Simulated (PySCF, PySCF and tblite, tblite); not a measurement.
**C₃H₇N: a path driven as rotation about a bond, and NMR exchange**

How fast is rotation about a bond in C₃H₇N (`C/C=N\C`), and when do the exchanging lines merge?

Programs: PySCF 2.14.0 with density-fitted response routines of our own, and tblite 0.8.0. All values are computed, except where a source is named. Atoms count from 0 throughout.

## (1) The starting structure

11 atoms, charge 0, multiplicity 1; geometry from: force field or distance geometry start.

Bonds of the start (Å): C0–C1 1.48, C0–H4 1.11, C0–H5 1.10, C0–H6 1.09, C1–H7 1.10, C1–N2 1.31, C3–H10 1.09, C3–H8 1.09, C3–H9 1.10, N2–C3 1.46.

## (2) GFN2-xTB relaxation, start minimum

Job settings and geometry (Å):

```
{"job": {"xc": "GFN2-xTB", "basis": "xTB", "kind": "relax"}, "charge": 0, "multiplicity": 1}
C     -1.291800     0.259100    -0.401400
C     -0.573600    -0.861600     0.255500
N      0.692500    -0.930700     0.566500
C      1.536900     0.211100     0.230200
H     -2.101300     0.594200     0.273700
H     -1.762800    -0.118100    -1.321200
H     -0.661300     1.113700    -0.648300
H     -1.182300    -1.737000     0.529800
H      1.227200     1.106900     0.766500
H      2.555900    -0.020700     0.564400
H      1.566000     0.385700    -0.841700
```

The run is started by

```console
$ OMP_NUM_THREADS=1 python ens_run.py task.json out
```

The driver reads the study from task.json and runs its stages one after another.

The log of the run:

```text
step      E/eV     max force
  0    -350.41893    2.923
  1    -350.46817    2.771
  2    -350.51689    0.368
  3    -350.52234    0.258
  4    -350.52966    0.167
  5    -350.53119    0.135
  6    -350.53394    0.083
  7    -350.53475    0.089
  8    -350.53570    0.094
  9    -350.53668    0.105
 10    -350.53793    0.112
 11    -350.53892    0.093
 12    -350.53967    0.087
 13    -350.54029    0.073
 14    -350.54092    0.067
 15    -350.54144    0.060
 16    -350.54179    0.043
 17    -350.54204    0.046
 18    -350.54225    0.043
 19    -350.54239    0.034
 20    -350.54249    0.030
 21    -350.54258    0.025
 22    -350.54266    0.024
 23    -350.54270    0.017
 24    -350.54272    0.010
 25    -350.54272    0.007
 26    -350.54273    0.007
 27    -350.54273    0.004
 28    -350.54274    0.001
 29    -350.45804    1.327
 30    -350.50783    1.288
 31    -350.53620    0.374
 32    -350.54049    0.168
 33    -350.54204    0.104
 34    -350.54281    0.068
 35    -350.54308    0.046
 36    -350.54321    0.038
 37    -350.54332    0.034
 38    -350.54340    0.026
 39    -350.54345    0.024
 40    -350.54350    0.029
 41    -350.54356    0.030
 42    -350.54363    0.036
 43    -350.54370    0.029
 44    -350.54376    0.029
 45    -350.54380    0.025
 46    -350.54384    0.021
 47    -350.54386    0.019
 48    -350.54388    0.016
 49    -350.54390    0.012
 50    -350.54391    0.013
 51    -350.54392    0.009
 52    -350.54393    0.008
 53    -350.54393    0.006
 54    -350.54394    0.006
 55    -350.54394    0.007
 56    -350.54394    0.008
 57    -350.54395    0.006
 58    -350.54395    0.005
 59    -350.54395    0.005
 60    -350.54396    0.008
 61    -350.54397    0.014
 62    -350.54398    0.022
 63    -350.54402    0.030
 64    -350.54408    0.034
 65    -350.54418    0.037
 66    -350.54435    0.051
 67    -350.54464    0.062
 68    -350.54522    0.076
 69    -350.54568    0.101
 70    -350.54591    0.098
 71    -350.54671    0.099
 72    -350.54634    0.055
 73    -350.54727    0.040
 74    -350.54755    0.057
 75    -350.54794    0.077
 76    -350.54894    0.109
 77    -350.54975    0.043
 78    -350.55009    0.080
 79    -350.55037    0.047
 80    -350.55076    0.039
 81    -350.55104    0.037
 82    -350.55120    0.085
 83    -350.55149    0.028
 84    -350.55160    0.026
 85    -350.55182    0.039
 86    -350.55188    0.030
 87    -350.55196    0.023
 88    -350.55204    0.018
 89    -350.55216    0.025
 90    -350.55227    0.024
 91    -350.55234    0.021
 92    -350.55237    0.028
 93    -350.55241    0.019
 94    -350.55243    0.014
 95    -350.55246    0.016
 96    -350.55246    0.013
 97    -350.55247    0.010
 98    -350.55248    0.005
 99    -350.55248    0.005
100    -350.55249    0.007
101    -350.55249    0.005
102    -350.55249    0.004
103    -350.55249    0.002
```

Relaxing gained 0.134 eV and moved the atoms by 0.50 Å on average (rms).

## (3) Relaxed scan, rotation

Job settings and geometry (Å):

```
{"job": {"xc": "GFN2-xTB", "basis": "xTB", "coordinate": [["t", [0, 1, 2, 3], 0.5], ["t", [7, 1, 2, 3], 0.5]], "kind": "drive"}, "charge": 0, "multiplicity": 1}
C     -1.412509     0.304656    -0.271210
C     -0.537245    -0.838214     0.151825
N      0.700615    -0.908208     0.336854
C      1.614436     0.178720     0.169577
H     -2.163756     0.479537     0.497708
H     -1.932244     0.032478    -1.188853
H     -0.857418     1.223014    -0.438300
H     -1.076677    -1.766593     0.326954
H      1.175711     1.131736    -0.145180
H      2.130761     0.320116     1.120300
H      2.359193    -0.130915    -0.565198
```

The log of the run:

```text
point  coordinate     E/eV
  0    104.000     -350.49676
  1    117.900     -350.32976
  2    132.100     -350.05537
  3    148.100     -349.71250
  4    165.000     -349.66639
  5    180.000     -349.66501
  6    195.100     -349.65990
  7    212.100     -349.72904
  8    228.100     -350.09144
  9    242.300     -350.38904
 10    256.200     -350.57233
 11    270.000     -350.63113
```

The highest point is number 6, 19.3 kcal/mol above the first.

## (4) Nudged elastic band, leg 1

Changed since step 3:

```diff
@@ -1,2 +1,2 @@
-{"job": {"xc": "GFN2-xTB", "basis": "xTB", "coordinate": [["t", [0, 1, 2, 3], 0.5], ["t", [7, 1, 2, 3], 0.5]], "kind": "drive"}, "charge": 0, "multiplicity": 1}
+{"job": {"xc": "GFN2-xTB", "basis": "xTB", "kind": "neb"}, "charge": 0, "multiplicity": 1}
 C     -1.412509     0.304656    -0.271210
```

The log of the run:

```text
image   E - E0 / eV
  0       0.0000
  1       0.1932
  2       0.9531
  3       0.2419
  4      -0.0176
  5      -0.0737
  6      -0.0833
```

The run did not converge, so its numbers are no properties of the molecule.

## (5) Saddle search, leg 1

Job settings and geometry (Å):

```
{"job": {"xc": "GFN2-xTB", "basis": "xTB", "kind": "saddle"}, "charge": 0, "multiplicity": 1}
C     -1.720960     0.197725    -0.454979
C     -0.615205    -0.522098     0.275849
N      0.579689    -0.257275     0.171919
C      1.910483     0.119868     0.238595
H     -2.482250     0.516857     0.255504
H     -2.194181    -0.483410    -1.161087
H     -1.333737     1.058692    -0.993193
H     -0.978829    -1.372011     0.890039
H      1.968573     1.043878     0.819179
H      2.559968    -0.633562     0.720438
H      2.306450     0.331336    -0.762264
```

The log of the run:

```text
step      E/eV     max force
  0    -349.65990   0.4217
  1    -349.66516   0.2568
  2    -349.66611   0.1843
  3    -349.66422   0.2668
  4    -349.66703   0.0291
  5    -349.66729   0.0273
  6    -349.66713   0.1459
  7    -349.66763   0.0347
  8    -349.66787   0.0469
  9    -349.66804   0.0405
 10    -349.66812   0.0032
lowest wavenumbers (cm-1): -440.9 77.3 131.5 254.0 379.8 732.5
```

Point group C1; 1 imaginary mode, 441i cm⁻¹, carried by N2, C3. Steps downhill from it reached both ends.

At the saddle the angle C1–N2–C3 (179°) is nearly straight.

## (6) DFT refinement, start: PBE0-D3(BJ)/def2-SVP

Job settings and geometry (Å):

```
{"job": {"xc": "PBE0", "basis": "def2-SVP", "kind": "refine"}, "charge": 0, "multiplicity": 1}
C     -1.412509     0.304656    -0.271210
C     -0.537245    -0.838214     0.151825
N      0.700615    -0.908208     0.336854
C      1.614436     0.178720     0.169577
H     -2.163756     0.479537     0.497708
H     -1.932244     0.032478    -1.188853
H     -0.857418     1.223014    -0.438300
H     -1.076677    -1.766593     0.326954
H      1.175711     1.131736    -0.145180
H      2.130761     0.320116     1.120300
H      2.359193    -0.130915    -0.565198
```

The log of the run:

```text
step      E/eV     max force
  0     -4705.46762   0.9220
  1     -4705.50777   0.1683
  2     -4705.50834   0.0239
  3     -4705.50800   0.0855
  4     -4705.50840   0.0321
  5     -4705.50836   0.0251
  6     -4705.50843   0.0122
```

Wall time 15 s (1 thread of Intel Xeon 6975P-C, shared host); peak memory 0.49 GiB.

The energy fell by 0.041 eV, and the atoms moved 0.03 Å (root mean square).

**DFT refinement, saddle of leg 1: PBE0-D3(BJ)/def2-SVP**

Job settings and geometry (Å):

```
{"job": {"xc": "PBE0", "basis": "def2-SVP", "kind": "refine"}, "charge": 0, "multiplicity": 1}
C     -1.710575     0.172382    -0.488836
C     -0.624912    -0.508979     0.308014
N      0.563828    -0.204999     0.284549
C      1.904103     0.134936     0.243544
H     -2.456667     0.583659     0.189073
H     -2.205126    -0.557789    -1.127224
H     -1.299026     0.969636    -1.101276
H     -1.000932    -1.331650     0.949297
H      2.063220     0.939670     0.964843
H      2.559300    -0.705753     0.524619
H      2.206786     0.508886    -0.746603
```

The log of the run:

```text
step      E/eV     max force
  0     -4704.46803   0.6570
  1     -4704.50509   0.2196
  2     -4704.50612   0.0605
  3     -4704.50618   0.0200
  4     -4704.50616   0.0483
  5     -4704.50624   0.0162
  6     -4704.50624   0.0201
  7     -4704.50624   0.0205
  8     -4704.50625   0.0094
```

Wall time 19 s (1 thread of Intel Xeon 6975P-C, shared host); peak memory 0.49 GiB.

Relaxing gained 0.038 eV and moved the atoms by 0.03 Å on average (rms).

DFT refinement, end: PBE0-D3(BJ)/def2-SVP:

Job settings and geometry (Å):

```
{"job": {"xc": "PBE0", "basis": "def2-SVP", "kind": "refine"}, "charge": 0, "multiplicity": 1}
C     -1.796070     0.155296    -0.406719
C     -0.443078    -0.219495     0.081869
N      0.572313     0.448534    -0.223206
C      1.864265     0.072109     0.254508
H     -2.455981     0.342922     0.439408
H     -2.220513    -0.665148    -0.984077
H     -1.735731     1.044623    -1.026589
H     -0.395814    -1.116029     0.723419
H      2.277062     0.909608     0.818223
H      1.855872    -0.826736     0.888036
H      2.510249    -0.097756    -0.607736
```

The log of the run:

```text
step      E/eV     max force
  0     -4705.61910   0.7588
  1     -4705.65368   0.2084
  2     -4705.65475   0.0291
  3     -4705.65476   0.0032
```

Wall time 8.4 s (1 thread of Intel Xeon 6975P-C, shared host); peak memory 0.49 GiB.

The energy fell by 0.036 eV, and the atoms moved 0.03 Å (root mean square).

## (7) Shieldings, start: PBE0/pcSseg-2

Job settings and geometry (Å):

```
{"job": {"kind": "nmr", "xc": "PBE0", "basis": "pcSseg-2", "pop": false}, "charge": 0, "multiplicity": 1}
C     -1.385096     0.302785    -0.265810
C     -0.539560    -0.861929     0.158282
N      0.710388    -0.944367     0.347456
C      1.593806     0.170854     0.167568
H     -2.159189     0.494989     0.495292
H     -1.920579     0.052459    -1.196439
H     -0.821638     1.230109    -0.429022
H     -1.109372    -1.792824     0.330357
H      1.134249     1.123954    -0.153825
H      2.133024     0.353073     1.111923
H      2.364835    -0.102777    -0.571303
```

The log of the run:

```text
coarse grid: 8664 points
cycle   1  E = -173.0720994771  dE =  2.422e-01  |g| = 3.564e-01  |ddm| = 2.067e+00
cycle   2  E = -173.0457128933  dE =  2.639e-02  |g| = 5.051e-01  |ddm| = 8.057e-01
cycle   3  E = -173.1026832880  dE = -5.697e-02  |g| = 1.133e-01  |ddm| = 4.979e-01
cycle   4  E = -173.1052689533  dE = -2.586e-03  |g| = 3.183e-02  |ddm| = 7.072e-02
cycle   5  E = -173.1054997394  dE = -2.308e-04  |g| = 4.801e-03  |ddm| = 2.461e-02
cycle   6  E = -173.1055047094  dE = -4.970e-06  |g| = 5.661e-04  |ddm| = 3.706e-03
final grid: 82224 points
cycle   7  E = -173.1094221188  dE = -6.951e-05  |g| = 6.245e-03  |ddm| = 3.054e-02
cycle   8  E = -173.1094198497  dE =  2.269e-06  |g| = 6.975e-03  |ddm| = 1.043e-02
cycle   9  E = -173.1094318099  dE = -1.196e-05  |g| = 1.041e-03  |ddm| = 5.628e-03
cycle  10  E = -173.1094320103  dE = -2.003e-07  |g| = 4.106e-04  |ddm| = 8.043e-04
cycle  11  E = -173.1094320465  dE = -3.618e-08  |g| = 4.361e-05  |ddm| = 2.373e-04
cycle  12  E = -173.1094320469  dE = -3.855e-10  |g| = 8.766e-06  |ddm| = 3.380e-05
converged SCF energy = -173.1094320469

GIAO shielding tensors (ppm)
atom      isotropic    diamagn.    paramagn.     s11        s22        s33       span
  0 C      169.195     244.743     -75.548    140.699    182.990    183.897     43.198
  1 C       14.419     251.116    -236.696    -96.980     23.224    117.013    213.993
  2 N     -114.338     320.409    -434.746   -480.176   -136.534    273.696    753.872
  3 C      144.116     242.530     -98.415    119.027    139.530    173.790     54.763
  4 H       29.898      29.346       0.552     27.037     27.359     35.297      8.260
  5 H       29.903      29.355       0.548     27.042     27.344     35.324      8.282
  6 H       28.522      31.430      -2.909     23.635     29.681     32.248      8.613
  7 H       23.324      29.985      -6.661     20.474     22.683     26.815      6.341
  8 H       27.563      31.803      -4.239     23.577     28.757     30.356      6.779
  9 H       27.971      29.002      -1.031     25.305     26.324     32.285      6.980
 10 H       27.963      28.999      -1.036     25.285     26.340     32.264      6.979
```

Wall time 12 s (1 thread of Intel Xeon 6975P-C, shared host); peak memory 0.9 GiB.

In short: HOMO -6.92 eV, LUMO 0.12 eV; dipole 2.00 D.

[end of part 1 of 2]
